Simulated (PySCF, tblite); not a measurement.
# H₂S: changes of charge, part 3 of 3

tblite 0.8.0 and PySCF 2.14.0. Atoms count from 0.

## (30) Single point (H2S): HF/aug-cc-pVTZ

Geometry: PBE0-D3(BJ)/ma-def2-SVP, that of another charge or spin state.

What the job is given:

```
{"job": {"kind": "sp", "xc": "HF", "basis": "aug-cc-pVTZ", "grid": 2}, "charge": 0, "multiplicity": 1}
S      0.023647     0.623494    -0.009491
H     -0.985653    -0.303600    -0.041063
H      1.008102    -0.330402     0.000711
```

The log of the run:

```text
final grid: 22496 points
cycle   1  E = -398.6932995971  dE = -1.960e-01  |g| = 1.993e-01  |ddm| = 2.457e+00
cycle   2  E = -398.7102215514  dE = -1.692e-02  |g| = 6.837e-02  |ddm| = 4.123e-01
cycle   3  E = -398.7119528419  dE = -1.731e-03  |g| = 2.040e-02  |ddm| = 9.961e-02
cycle   4  E = -398.7122712882  dE = -3.184e-04  |g| = 5.484e-03  |ddm| = 3.772e-02
cycle   5  E = -398.7122949193  dE = -2.363e-05  |g| = 1.183e-03  |ddm| = 1.165e-02
cycle   6  E = -398.7122960914  dE = -1.172e-06  |g| = 2.822e-04  |ddm| = 3.094e-03
cycle   7  E = -398.7122961613  dE = -6.991e-08  |g| = 4.313e-05  |ddm| = 1.081e-03
cycle   8  E = -398.7122961630  dE = -1.649e-09  |g| = 1.042e-05  |ddm| = 1.226e-04
converged SCF energy = -398.7122961630
```

Wall time 0.16 s (1 thread of Arm Neoverse V1, shared host).

## (31) Single point (H₂S+ (doublet), [SH2+]): HF/aug-cc-pVTZ

Geometry: PBE0-D3(BJ)/ma-def2-SVP.

What the job is given:

```
{"job": {"kind": "sp", "xc": "HF", "basis": "aug-cc-pVTZ", "grid": 2}, "charge": 1, "multiplicity": 2}
S      0.023647     0.623494    -0.009491
H     -0.985653    -0.303600    -0.041063
H      1.008102    -0.330402     0.000711
```

The log of the run:

```text
final grid: 22496 points
cycle   1  E = -398.3713868104  dE = -4.426e-02  |g| = 7.901e-02  |ddm| = 6.361e-01
cycle   2  E = -398.3741941563  dE = -2.807e-03  |g| = 2.235e-02  |ddm| = 1.728e-01
cycle   3  E = -398.3745367353  dE = -3.426e-04  |g| = 9.150e-03  |ddm| = 3.624e-02
cycle   4  E = -398.3746533501  dE = -1.166e-04  |g| = 2.199e-03  |ddm| = 3.138e-02
cycle   5  E = -398.3746619051  dE = -8.555e-06  |g| = 8.578e-04  |ddm| = 8.428e-03
cycle   6  E = -398.3746636123  dE = -1.707e-06  |g| = 3.371e-04  |ddm| = 4.139e-03
cycle   7  E = -398.3746639476  dE = -3.352e-07  |g| = 1.455e-04  |ddm| = 2.256e-03
cycle   8  E = -398.3746640150  dE = -6.739e-08  |g| = 4.865e-05  |ddm| = 1.212e-03
cycle   9  E = -398.3746640208  dE = -5.860e-09  |g| = 1.056e-05  |ddm| = 3.704e-04
converged SCF energy = -398.3746640208
```

Wall time 0.22 s (1 thread of Arm Neoverse V1, shared host).

## (32) Single point (H₂S− (doublet)): HF/aug-cc-pVTZ

Geometry: PBE0-D3(BJ)/ma-def2-SVP, that of another charge or spin state.

What the job is given:

```
{"job": {"kind": "sp", "xc": "HF", "basis": "aug-cc-pVTZ", "grid": 2}, "charge": -1, "multiplicity": 2}
S      0.010795     0.620143    -0.004577
H     -0.968442    -0.307915    -0.020355
H      0.980724    -0.317757     0.000111
```

The log of the run:

```text
final grid: 22496 points
cycle   1  E = -398.6856155387  dE = -6.097e-04  |g| = 7.044e-03  |ddm| = 6.749e-02
cycle   2  E = -398.6856933748  dE = -7.784e-05  |g| = 2.760e-03  |ddm| = 3.161e-01
cycle   3  E = -398.6857118821  dE = -1.851e-05  |g| = 1.316e-03  |ddm| = 2.099e-01
cycle   4  E = -398.6857213373  dE = -9.455e-06  |g| = 3.778e-04  |ddm| = 2.806e-01
cycle   5  E = -398.6857223119  dE = -9.746e-07  |g| = 1.149e-04  |ddm| = 1.097e-01
cycle   6  E = -398.6857223798  dE = -6.792e-08  |g| = 4.068e-05  |ddm| = 2.171e-02
cycle   7  E = -398.6857223887  dE = -8.888e-09  |g| = 1.261e-05  |ddm| = 2.436e-03
converged SCF energy = -398.6857223887
```

It took 0.19 s on 1 thread of Arm Neoverse V1, shared host.

## (33) Changes of charge: HF/aug-cc-pVTZ

This step combines the energies above: geometries from PBE0-D3(BJ)/ma-def2-SVP, zero-point and thermal terms from PBE0-D3(BJ)/ma-def2-SVP.

What the job is given:

```
{"job": {"kind": "rx", "dirs": [1, -1], "geom": {"xc": "PBE0", "basis": "ma-def2-SVP", "d3": "d3bj", "grid": 1}, "hess": 1, "level": {"xc": "HF", "basis": "aug-cc-pVTZ"}}, "charge": 0, "multiplicity": 1}
S      0.010795     0.620143    -0.004577
H     -0.968442    -0.307915    -0.020355
H      0.980724    -0.317757     0.000111
```

Output (the driver's rows laid out field by field):

```text
ionisation and electron attachment, HF/aug-cc-pVTZ // PBE0-D3(BJ)/ma-def2-SVP

row 1
  change                  oxidation
  charge                  1
  multiplicity            2
  vertical_ev             9.2092
  vertical_s2             0.766
  formula                 H2S
  smiles                  [SH2+]
  kept                    yes
  pieces                  1
  point_group             C2v
  adiabatic_electronic_ev 9.2213
  adiabatic_ev            9.2028
  free_energy_ev          9.1838
  s2                      0.766
  bonds_moved             0 1 1.349 1.371; 0 2 1.349 1.371
  spin_on                 0 S 1.077
  charge_moved            0 S 0.792; 1 H 0.104; 2 H 0.104
  vertical_back_ev        9.1874
  relaxation_parent_ev    0.0339
  relaxation_ion_ev       -0.0121
  reorganisation_ev       0.0218

row 2
  change                  reduction
  charge                  -1
  multiplicity            2
  vertical_ev             -0.757
  vertical_s2             0.751
```

Run time: 1.1 s. Hardware: 1 thread of Arm Neoverse V1, shared host.

Energy taken up on oxidation, or given off on reduction (eV; adiabatic with zero-point energy):

| change | product | vertical | adiabatic | free energy | reorganisation | ⟨S²⟩ |
| --- | --- | --- | --- | --- | --- | --- |
| oxidation (multiplicity 2) | [SH2+] | 9.21 | 9.20 | 9.18 | 0.02 | 0.77 |
| reduction (multiplicity 2) | – | -0.76 | – | – | – | – |

A SMILES label fixes atoms and charge, not where charge and spin end up.

On oxidation to multiplicity 2 charge changes most on S0 (+0.79 e), H1 (+0.10 e), H2 (+0.10 e); the spin sits on S0 (1.08); the bond S0–H1 goes from 1.349 to 1.371 Å.

## (34) Outcome

The summary covers parts 1 to 3.

```
                                         quantity                                                      value
        strongest single infrared mode (GFN2-xTB)                                      2481 cm⁻¹, 126 km/mol
                     zero-point energy (GFN2-xTB)                                               8.7 kcal/mol
                                      point group                                                        C2v
             rotational constants (main isotopes)                                 306.18, 263.94, 141.75 GHz
ionisation energy (CAM-B3LYP-D3(BJ)/ma-def2-TZVP)                      vertical 10.41 eV, adiabatic 10.39 eV
electron affinity (CAM-B3LYP-D3(BJ)/ma-def2-TZVP)  vertical -1.64 eV (unbound: the value hangs on the basis)
          ionisation energy (CCSD(T)/aug-cc-pVTZ)                      vertical 10.38 eV, adiabatic 10.36 eV
          electron affinity (CCSD(T)/aug-cc-pVTZ)  vertical -0.53 eV (unbound: the value hangs on the basis)
              ionisation energy (MP2/aug-cc-pVTZ)                      vertical 10.39 eV, adiabatic 10.38 eV
              electron affinity (MP2/aug-cc-pVTZ)  vertical -0.56 eV (unbound: the value hangs on the basis)
               ionisation energy (HF/aug-cc-pVTZ)                        vertical 9.21 eV, adiabatic 9.20 eV
               electron affinity (HF/aug-cc-pVTZ)  vertical -0.76 eV (unbound: the value hangs on the basis)
```

**Reading.** All 3 modes are real, so the xTB geometry is a minimum. The strongest single mode, at 2481 cm⁻¹, moves mainly H1 and H2. GFN2-xTB is a fitted tight-binding method: band positions and strengths are rough. Its intensities can rank the bands wrongly. Over 3 steps the energy fell by 0.014 eV; of the close pairs, S0–H1 changed most, 1.327 to 1.349 Å (PBE0/ma-def2-SVP). At CAM-B3LYP-D3(BJ)/ma-def2-TZVP, relaxation with the zero-point term after oxidation moves the energy taken up from 10.41 eV (vertical) to 10.39 eV (adiabatic, with zero-point energy).
